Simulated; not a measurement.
Rock-salt YN was calculated with r²SCAN-D4 (plane waves, PAW).

Run with plane-wave cutoff 500 eV, 14×14×14 k mesh, gaussian smearing 0.02 eV, scalar-relativistic PAW data made under PBE.

Cell (relaxed at this level):

```xyz
2
Lattice="0.0000 2.4417 2.4417 2.4417 0.0000 2.4417 2.4417 2.4417 0.0000" Properties=species:S:1:pos:R:3 pbc="T T T"
Y      0.0000     0.0000     0.0000
N      2.4417     2.4417     2.4417
```

Problem. Estimate the band gap that the calculation returns.

Solution. 
- band gap: 0.57 eV (on the SCF k mesh)

Spin–orbit coupling is not included.

The computed numbers hold no vibrational or temperature effects.

Cost on a shared machine: around 28 core-seconds (rough).
